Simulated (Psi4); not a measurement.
# C2H7Al (SMILES [CH3][AlH][CH3]) at MP2/cc-pVQZ (density fitting, density fitting for correlation, sweep point 3)

What is the energy change on altering one bond length of C2H7Al at MP2/cc-pVQZ (density fitting, density fitting for correlation, sweep point 3)? 

The calculation is run with Psi4 1.11.

## 1. The structure to begin with

C2H7Al has 10 atoms, charge 0, and is taken as a singlet. SMILES: `[CH3][AlH][CH3]`. Geometry: relaxed at PBE0-D4/def2-TZVP.

Bond lengths: C1–Al2 1.954 Å, Al2–C3 1.954 Å, C1–H4 1.095 Å, C1–H5 1.092 Å, C1–H6 1.096 Å, Al2–H7 1.595 Å, C3–H8 1.093 Å, C3–H9 1.095 Å, C3–H10 1.096 Å. Some angles: C1–Al2–C3 121.2°, C1–Al2–H7 120.2°, C3–Al2–H7 118.5°, Al2–C1–H4 111.1°, Al2–C1–H5 113.4°, Al2–C1–H6 110.4°, Al2–C3–H8 113.4°, Al2–C3–H9 111.0°, Al2–C3–H10 110.5°, H4–C1–H5 108.0°.

## 2. A single-point energy at MP2/cc-pVQZ (density fitting, density fitting for correlation, sweep point 3)

Input file input.in:

```
memory 1.6 GB

molecule m {
  0 1
  C     -1.219100     0.923600    -0.783300
  Al     0.496800     0.021800    -0.536400
  C      0.903900    -0.949000     1.109700
  H     -2.054000     0.233200    -0.621200
  H     -1.337000     1.368500    -1.773800
  H     -1.340300     1.723700    -0.043600
  H      1.605700     0.078800    -1.681200
  H      0.069000    -0.980000     1.814000
  H      1.201900    -1.980900     0.894300
  H      1.756300    -0.490900     1.624500
  symmetry c1
}

set basis cc-pVQZ
set reference rhf
set puream true
set scf_type df
set num_frozen_docc 7

energy("mp2")
```

Run with:

```
$ psi4 input.in input.out -n 1
```

input.out:

```text
[...]
  Running in c1 symmetry.
[...]
  Nuclear repulsion =   96.450436935966493
[...]
  Multiplicity = 1
[...]
  Nalpha       = 16
  Nbeta        = 16
[...]
    Number of basis functions: 379
[...]
   @DF-RHF iter   1:  -321.59525570554706   -8.59736e-01   1.51155e-03 ADIIS/DIIS
[...]
   @DF-RHF iter   9:  -321.77648324251726   -1.32218e-10   6.05461e-09 DIIS
[...]
    Orbital Energies [Eh]
    ---------------------
    Doubly Occupied:
       1A    -58.440771     2A    -11.185906     3A    -11.185406
       4A     -4.860018     5A     -3.176144     6A     -3.172381
       7A     -3.172126     8A     -0.920698     9A     -0.909257
      10A     -0.545461    11A     -0.537575    12A     -0.532996
      13A     -0.530781    14A     -0.526897    15A     -0.404846
      16A     -0.397006
[...]
  @DF-RHF Final Energy:  -321.77648324251726
   => Energetics <=
    Nuclear Repulsion Energy =             96.4504369359664935
    One-Electron Energy =                -635.4572992543219243
    Two-Electron Energy =                 217.2303790758381297
    Total Energy =                       -321.7764832425172585
[...]
 Multipole Moments:
 ------------------------------------------------------------------------------------
     Multipole            Electronic (a.u.)      Nuclear  (a.u.)        Total (a.u.)
 ------------------------------------------------------------------------------------
 L = 1.  Multiply by 2.5417464519 to convert [e a0] to [Debye]
 Dipole X            :          1.3095976           -1.4775832           -0.1679856
 Dipole Y            :          0.0794491           -0.0876992           -0.0082501
 Dipole Z            :         -1.5368482            1.7012199            0.1643717
 Magnitude           :                                                    0.2351708
[...]
```

It took 11 s on 1 thread of AMD EPYC 9R45 (Zen 5), shared host; peak memory 1.2 GiB.

## 3. The distorted shape

Input file job.dat:

```
memory 1600 MB

molecule {
  0 1
  C     -1.562260     1.103950    -0.832677
  Al     0.496800     0.021800    -0.536400
  C      0.903900    -0.949000     1.109700
  H     -2.397160     0.413550    -0.670577
  H     -1.680160     1.548850    -1.823177
  H     -1.683460     1.904050    -0.092977
  H      1.605700     0.078800    -1.681200
  H      0.069000    -0.980000     1.814000
  H      1.201900    -1.980900     0.894300
  H      1.756300    -0.490900     1.624500
  units angstrom
  symmetry c1
}

set basis cc-pVQZ
set puream true
set scf_type df
set num_frozen_docc 7

energy("mp2")
```

Run with:

```
$ psi4 -n 1 job.dat job.out
```

job.out:

```text
[...]
  Running in c1 symmetry.
[...]
  Nuclear repulsion =   90.797247973218390
[...]
  Multiplicity = 1
[...]
  Nalpha       = 16
  Nbeta        = 16
[...]
    Number of basis functions: 379
[...]
   @DF-RHF iter   1:  -321.57139292443293   -1.06062e+00   1.47670e-03 ADIIS/DIIS
[...]
   @DF-RHF iter  10:  -321.75110244838413   -1.31081e-10   5.01487e-09 DIIS
[...]
    Orbital Energies [Eh]
    ---------------------
    Doubly Occupied:
       1A    -58.474810     2A    -11.199006     3A    -11.195273
       4A     -4.887797     5A     -3.204269     6A     -3.200449
       7A     -3.199504     8A     -0.923243     9A     -0.891154
      10A     -0.547777    11A     -0.541968    12A     -0.525707
      13A     -0.523504    14A     -0.519100    15A     -0.413415
      16A     -0.361403
[...]
  @DF-RHF Final Energy:  -321.75110244838413
   => Energetics <=
    Nuclear Repulsion Energy =             90.7972479732183899
    One-Electron Energy =                -623.8799340779188469
    Two-Electron Energy =                 211.3315836563162975
    Total Energy =                       -321.7511024483841311
[...]
 Multipole Moments:
 ------------------------------------------------------------------------------------
     Multipole            Electronic (a.u.)      Nuclear  (a.u.)        Total (a.u.)
 ------------------------------------------------------------------------------------
 L = 1.  Multiply by 2.5417464519 to convert [e a0] to [Debye]
 Dipole X            :          2.0873045           -1.9421353            0.1451692
 Dipole Y            :         -0.3402765            0.1564492           -0.1838273
 Dipole Z            :         -1.3973729            1.6343759            0.2370030
 Magnitude           :                                                    0.3332221
[...]
```

Wall time 11 s (1 thread of AMD EPYC 9R45 (Zen 5), shared host); peak memory 1.2 GiB.

## 4. What came out

At MP2/cc-pVQZ (density fitting, density fitting for correlation, sweep point 3), 7 core orbitals frozen:

| quantity | value |
| --- | --- |
| first shape: total energy | -322.25200 Eh |
| first shape: HOMO energy (Hartree–Fock orbitals) | -10.80 eV |
| first shape: LUMO energy (Hartree–Fock orbitals) | 1.49 eV |
| first shape: HOMO–LUMO gap (Hartree–Fock orbitals) | 12.29 eV |
| first shape: correlation energy (7 core orbitals frozen) | -475.5 mEh |
| distorted shape: total energy | -322.22666 Eh |
| distorted shape: HOMO energy (Hartree–Fock orbitals) | -9.83 eV |
| distorted shape: LUMO energy (Hartree–Fock orbitals) | 1.25 eV |
| distorted shape: HOMO–LUMO gap (Hartree–Fock orbitals) | 11.08 eV |
| distorted shape: correlation energy (7 core orbitals frozen) | -475.6 mEh |
| energy change with the C1–Al2 bond stretched from 1.954 to 2.345 Å | 0.690 eV |

In words: With the C1–Al2 bond stretched from 1.954 to 2.345 Å the energy rises by 0.69 eV (15.9 kcal/mol). The first shape isn't relaxed at this level, so the change isn't measured from a minimum.
